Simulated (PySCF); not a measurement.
**CS2: NMR shifts in solvents**

Aim: compute the NMR shifts of CS2 (`S=C=S`), and see what a dielectric continuum does where one was used.

Programs: PySCF 2.14.0, with density-fitted response routines of our own. Each step states its level of theory. These are calculated values for one molecule, in the gas phase or a continuum, unless marked as measured. Atoms count from 0, in the outputs and in this text.

## 1. The starting structure

3 atoms, charge 0, multiplicity 1; geometry from: MMFF94s.

Bonds of the start (Å): S0–C1 1.80, C1–S2 1.80.

## 2. Relaxing the molecule at PBE0-D3(BJ)/def2-SVP

What the job is given:

```
{"job": {"xc": "PBE0", "basis": "def2-SVP", "d3": "d3bj", "grid": 1, "kind": "geom"}, "charge": 0, "multiplicity": 1}
S     -1.796309     0.189022     0.000000
C      0.000000     0.103469     0.000000
S      1.796309     0.017914     0.000000
```

Standard output:

```text
step   0  E = -833.80970192  max force = 0.139710
step   1  E = -833.86930690  max force = 0.091073
step   2  E = -833.87741686  max force = 0.100361
step   3  E = -833.88933695  max force = 0.024204
step   4  E = -833.89037748  max force = 0.004860
step   5  E = -833.89041778  max force = 0.000334
step   6  E = -833.89041796  max force = 0.000020
optimisation converged
```

Wall time 4.2 s (1 thread, shared host).

Relaxation path:

```csv
step,energy from step 0 (eV),largest force component (eV/Å)
0,0.0000,7.1842
1,-1.6219,4.6832
2,-1.8426,5.1608
3,-2.1670,1.2446
4,-2.1953,0.2499
5,-2.1964,0.0172
6,-2.1964,0.0010
```

Distances of close pairs at the start and the end, largest changes first:

```csv
bond,before (Å),after (Å),change (Å)
C1–S2,1.798,1.556,-0.242
S0–C1,1.798,1.556,-0.242
```

The end geometry stands in the next job.

```csv
at the end point,value
point group (found at 0.08 Å tolerance),D∞h
"rotational constants (GHz, main isotopes)","3.265, 3.265"
dipole moment (D),0.00
```

## 3. Nuclear shieldings: PBE0/pcSseg-1 in chloroform

What the job is given:

```
{"job": {"kind": "nmr", "xc": "PBE0", "basis": "pcSseg-1", "solvent": "chloroform", "pop": false}, "charge": 0, "multiplicity": 1}
S     -1.554070     0.178979     0.000000
C      0.000005     0.103468    -0.000000
S      1.554065     0.027958    -0.000000
```

Method: GIAO PBE0/pcSseg-1 NMR shielding, non-relativistic, IEF-PCM chloroform.

Standard output:

```text
coarse grid: 4336 points
cycle   1  E = -834.0927102104  dE =  4.163e-01  |g| = 1.921e-01  |ddm| = 2.099e+00
cycle   2  E = -834.0666566211  dE =  2.605e-02  |g| = 3.808e-01  |ddm| = 4.411e-01
cycle   3  E = -834.1029590352  dE = -3.630e-02  |g| = 1.509e-02  |ddm| = 2.527e-01
cycle   4  E = -834.1030064059  dE = -4.737e-05  |g| = 6.203e-03  |ddm| = 3.158e-02
cycle   5  E = -834.1030170392  dE = -1.063e-05  |g| = 9.484e-04  |ddm| = 6.895e-03
cycle   6  E = -834.1030171559  dE = -1.167e-07  |g| = 5.178e-05  |ddm| = 1.409e-03
final grid: 34704 points
cycle   7  E = -834.1247829222  dE =  6.034e-07  |g| = 7.694e-03  |ddm| = 1.553e-02
cycle   8  E = -834.1247442973  dE =  3.862e-05  |g| = 1.443e-02  |ddm| = 1.573e-02
cycle   9  E = -834.1247967785  dE = -5.248e-05  |g| = 9.527e-04  |ddm| = 1.049e-02
cycle  10  E = -834.1247970075  dE = -2.290e-07  |g| = 4.640e-05  |ddm| = 9.008e-04
cycle  11  E = -834.1247970080  dE = -5.303e-10  |g| = 4.900e-06  |ddm| = 5.247e-05
converged SCF energy = -834.1247970080

GIAO shielding tensors (ppm)
atom      isotropic    diamagn.    paramagn.     s11        s22        s33       span
  0 S      495.425    1056.449    -561.023    212.171    212.176   1061.928    849.757
  1 C      -24.082     269.748    -293.829   -181.953   -181.953    291.660    473.614
  2 S      495.423    1056.449    -561.026    212.168    212.173   1061.928    849.760
```

Run time: 1.4 s. Hardware: 1 thread, shared host.

The references, computed at this level on geometries of the same kind, shield at (ppm): ¹³C TMS 185.2, ³³S CS2 495. Their shielding less the atom's gives the shift. The references are single molecules in the same continuum. This molecule is itself the reference for ³³S, where its shift is zero by definition. Atoms listed in one row are averaged.

```csv
atoms,environment,σ (ppm),δ (ppm)
C1,central carbon of a heterocumulene,-24.1,209.2
"S0, S2",thione sulfur,495,0
```

## 4. NMR shieldings: PBE0/pcSseg-1 in dimethylsulfoxide

What the job is given:

```
{"job": {"kind": "nmr", "xc": "PBE0", "basis": "pcSseg-1", "solvent": "dimethylsulfoxide", "pop": false}, "charge": 0, "multiplicity": 1}
S     -1.554070     0.178979     0.000000
C      0.000005     0.103468    -0.000000
S      1.554065     0.027958    -0.000000
```

Level: GIAO PBE0/pcSseg-1 NMR shielding, non-relativistic, IEF-PCM dimethylsulfoxide.

Standard output:

```text
coarse grid: 4336 points
cycle   1  E = -834.0929107825  dE =  4.161e-01  |g| = 1.913e-01  |ddm| = 2.098e+00
cycle   2  E = -834.0682148402  dE =  2.470e-02  |g| = 3.733e-01  |ddm| = 4.459e-01
cycle   3  E = -834.1031229902  dE = -3.491e-02  |g| = 1.427e-02  |ddm| = 2.449e-01
cycle   4  E = -834.1031644470  dE = -4.146e-05  |g| = 5.836e-03  |ddm| = 3.024e-02
cycle   5  E = -834.1031738700  dE = -9.423e-06  |g| = 9.576e-04  |ddm| = 6.901e-03
final grid: 34704 points
cycle   6  E = -834.1249393684  dE = -4.432e-07  |g| = 7.924e-03  |ddm| = 1.630e-02
cycle   7  E = -834.1249031714  dE =  3.620e-05  |g| = 1.422e-02  |ddm| = 1.586e-02
cycle   8  E = -834.1249536131  dE = -5.044e-05  |g| = 1.125e-03  |ddm| = 1.033e-02
cycle   9  E = -834.1249539363  dE = -3.232e-07  |g| = 5.042e-05  |ddm| = 1.020e-03
cycle  10  E = -834.1249539369  dE = -6.256e-10  |g| = 5.409e-06  |ddm| = 5.424e-05
converged SCF energy = -834.1249539369

GIAO shielding tensors (ppm)
atom      isotropic    diamagn.    paramagn.     s11        s22        s33       span
  0 S      495.319    1056.415    -561.096    212.007    212.014   1061.937    849.929
  1 C      -24.387     269.913    -294.300   -182.413   -182.412    291.664    474.077
  2 S      495.317    1056.415    -561.098    212.003    212.010   1061.937    849.933
```

Run time: 1.2 s. Hardware: 1 thread, shared host.

This run: δ C1 209.9, S0 0 ppm (means over like atoms).

## 5. Shielding tensors: PBE0/pcSseg-1 in water

What the job is given:

```
{"job": {"kind": "nmr", "xc": "PBE0", "basis": "pcSseg-1", "solvent": "water", "pop": false}, "charge": 0, "multiplicity": 1}
S     -1.554070     0.178979     0.000000
C      0.000005     0.103468    -0.000000
S      1.554065     0.027958    -0.000000
```

With the program's defaults for keys left out, this is: GIAO PBE0/pcSseg-1 NMR shielding, non-relativistic, IEF-PCM water.

Standard output:

```text
coarse grid: 4336 points
cycle   1  E = -834.0929211216  dE =  4.161e-01  |g| = 1.913e-01  |ddm| = 2.098e+00
cycle   2  E = -834.0682928208  dE =  2.463e-02  |g| = 3.729e-01  |ddm| = 4.461e-01
cycle   3  E = -834.1031313470  dE = -3.484e-02  |g| = 1.424e-02  |ddm| = 2.445e-01
cycle   4  E = -834.1031725426  dE = -4.120e-05  |g| = 5.819e-03  |ddm| = 3.019e-02
cycle   5  E = -834.1031819101  dE = -9.368e-06  |g| = 9.582e-04  |ddm| = 6.909e-03
final grid: 34704 points
cycle   6  E = -834.1249474247  dE = -4.563e-07  |g| = 7.921e-03  |ddm| = 1.630e-02
cycle   7  E = -834.1249113649  dE =  3.606e-05  |g| = 1.419e-02  |ddm| = 1.585e-02
cycle   8  E = -834.1249616595  dE = -5.029e-05  |g| = 1.123e-03  |ddm| = 1.031e-02
cycle   9  E = -834.1249619813  dE = -3.218e-07  |g| = 5.060e-05  |ddm| = 1.018e-03
cycle  10  E = -834.1249619819  dE = -6.302e-10  |g| = 5.434e-06  |ddm| = 5.431e-05
converged SCF energy = -834.1249619819

GIAO shielding tensors (ppm)
atom      isotropic    diamagn.    paramagn.     s11        s22        s33       span
  0 S      495.314    1056.413    -561.099    211.998    212.005   1061.937    849.939
  1 C      -24.403     269.921    -294.324   -182.436   -182.436    291.664    474.101
  2 S      495.311    1056.413    -561.102    211.995    212.002   1061.937    849.942
```

It took 1.2 s on 1 thread, shared host.

In short: δ C1 209.9, S0 0 ppm (means over like atoms).

## 6. NMR shieldings: PBE0/pcSseg-1 in acetonitrile

What the job is given:

```
{"job": {"kind": "nmr", "xc": "PBE0", "basis": "pcSseg-1", "solvent": "acetonitrile", "pop": false}, "charge": 0, "multiplicity": 1}
S     -1.554070     0.178979     0.000000
C      0.000005     0.103468    -0.000000
S      1.554065     0.027958    -0.000000
```

Level: GIAO PBE0/pcSseg-1 NMR shielding, non-relativistic, IEF-PCM acetonitrile.

Standard output:

```text
coarse grid: 4336 points
cycle   1  E = -834.0929028515  dE =  4.161e-01  |g| = 1.913e-01  |ddm| = 2.098e+00
cycle   2  E = -834.0681548657  dE =  2.475e-02  |g| = 3.735e-01  |ddm| = 4.457e-01
cycle   3  E = -834.1031165742  dE = -3.496e-02  |g| = 1.430e-02  |ddm| = 2.452e-01
cycle   4  E = -834.1031582341  dE = -4.166e-05  |g| = 5.849e-03  |ddm| = 3.028e-02
cycle   5  E = -834.1031676999  dE = -9.466e-06  |g| = 9.572e-04  |ddm| = 6.896e-03
final grid: 34704 points
cycle   6  E = -834.1249331860  dE = -4.331e-07  |g| = 7.927e-03  |ddm| = 1.630e-02
cycle   7  E = -834.1248968828  dE =  3.630e-05  |g| = 1.423e-02  |ddm| = 1.587e-02
cycle   8  E = -834.1249474382  dE = -5.056e-05  |g| = 1.127e-03  |ddm| = 1.035e-02
cycle   9  E = -834.1249477625  dE = -3.242e-07  |g| = 5.029e-05  |ddm| = 1.022e-03
cycle  10  E = -834.1249477631  dE = -6.238e-10  |g| = 5.390e-06  |ddm| = 5.419e-05
converged SCF energy = -834.1249477631

GIAO shielding tensors (ppm)
atom      isotropic    diamagn.    paramagn.     s11        s22        s33       span
  0 S      495.323    1056.416    -561.093    212.014    212.020   1061.936    849.923
  1 C      -24.375     269.906    -294.281   -182.395   -182.394    291.664    474.059
  2 S      495.321    1056.416    -561.095    212.010    212.017   1061.936    849.926
```

Run time: 1.3 s. Hardware: 1 thread, shared host.

In short: δ C1 209.8, S0 0 ppm (means over like atoms).

## 7. NMR shieldings: PBE0/pcSseg-1 in benzene

What the job is given:

```
{"job": {"kind": "nmr", "xc": "PBE0", "basis": "pcSseg-1", "solvent": "benzene", "pop": false}, "charge": 0, "multiplicity": 1}
S     -1.554070     0.178979     0.000000
C      0.000005     0.103468    -0.000000
S      1.554065     0.027958    -0.000000
```

Method: GIAO PBE0/pcSseg-1 NMR shielding, non-relativistic, IEF-PCM benzene.

Standard output:

```text
coarse grid: 4336 points
cycle   1  E = -834.0925260882  dE =  4.165e-01  |g| = 1.929e-01  |ddm| = 2.099e+00
cycle   2  E = -834.0651522708  dE =  2.737e-02  |g| = 3.881e-01  |ddm| = 4.371e-01
cycle   3  E = -834.1028047489  dE = -3.765e-02  |g| = 1.599e-02  |ddm| = 2.608e-01
cycle   4  E = -834.1028591929  dE = -5.444e-05  |g| = 6.593e-03  |ddm| = 3.359e-02
cycle   5  E = -834.1028711844  dE = -1.199e-05  |g| = 9.433e-04  |ddm| = 7.129e-03
cycle   6  E = -834.1028712973  dE = -1.129e-07  |g| = 5.584e-05  |ddm| = 1.324e-03
final grid: 34704 points
cycle   7  E = -834.1246368244  dE =  7.598e-07  |g| = 7.745e-03  |ddm| = 1.551e-02
cycle   8  E = -834.1245955958  dE =  4.123e-05  |g| = 1.480e-02  |ddm| = 1.605e-02
cycle   9  E = -834.1246508066  dE = -5.521e-05  |g| = 9.970e-04  |ddm| = 1.091e-02
cycle  10  E = -834.1246510585  dE = -2.519e-07  |g| = 4.393e-05  |ddm| = 9.496e-04
cycle  11  E = -834.1246510589  dE = -4.729e-10  |g| = 4.624e-06  |ddm| = 5.134e-05
converged SCF energy = -834.1246510589

GIAO shielding tensors (ppm)
atom      isotropic    diamagn.    paramagn.     s11        s22        s33       span
  0 S      495.518    1056.479    -560.961    212.315    212.319   1061.921    849.606
  1 C      -23.799     269.599    -293.398   -181.527   -181.527    291.658    473.185
  2 S      495.517    1056.479    -560.962    212.314    212.318   1061.921    849.607
```

It took 1.2 s on 1 thread, shared host.

Key values: δ C1 208.7, S0 0 ppm (means over like atoms).

## 8. Shielding tensors: PBE0/pcSseg-1 in methanol

What the job is given:

```
{"job": {"kind": "nmr", "xc": "PBE0", "basis": "pcSseg-1", "solvent": "methanol", "pop": false}, "charge": 0, "multiplicity": 1}
S     -1.554070     0.178979     0.000000
C      0.000005     0.103468    -0.000000
S      1.554065     0.027958    -0.000000
```

With the program's defaults for keys left out, this is: GIAO PBE0/pcSseg-1 NMR shielding, non-relativistic, IEF-PCM methanol.

Standard output:

```text
coarse grid: 4336 points
cycle   1  E = -834.0928997286  dE =  4.161e-01  |g| = 1.913e-01  |ddm| = 2.098e+00
cycle   2  E = -834.0681312135  dE =  2.477e-02  |g| = 3.737e-01  |ddm| = 4.456e-01
cycle   3  E = -834.1031140465  dE = -3.498e-02  |g| = 1.431e-02  |ddm| = 2.453e-01
cycle   4  E = -834.1031557870  dE = -4.174e-05  |g| = 5.855e-03  |ddm| = 3.029e-02
cycle   5  E = -834.1031652699  dE = -9.483e-06  |g| = 9.570e-04  |ddm| = 6.894e-03
final grid: 34704 points
cycle   6  E = -834.1249307510  dE = -4.291e-07  |g| = 7.928e-03  |ddm| = 1.630e-02
cycle   7  E = -834.1248944059  dE =  3.635e-05  |g| = 1.424e-02  |ddm| = 1.588e-02
cycle   8  E = -834.1249450063  dE = -5.060e-05  |g| = 1.127e-03  |ddm| = 1.035e-02
cycle   9  E = -834.1249453309  dE = -3.247e-07  |g| = 5.023e-05  |ddm| = 1.022e-03
cycle  10  E = -834.1249453316  dE = -6.214e-10  |g| = 5.382e-06  |ddm| = 5.417e-05
converged SCF energy = -834.1249453316

GIAO shielding tensors (ppm)
atom      isotropic    diamagn.    paramagn.     s11        s22        s33       span
  0 S      495.325    1056.417    -561.092    212.016    212.023   1061.936    849.920
  1 C      -24.370     269.904    -294.274   -182.388   -182.387    291.664    474.052
  2 S      495.323    1056.417    -561.094    212.013    212.019   1061.936    849.924
```

It took 1.3 s on 1 thread, shared host.

In short: δ C1 209.8, S0 0 ppm (means over like atoms).

[end of part 1 of 2]
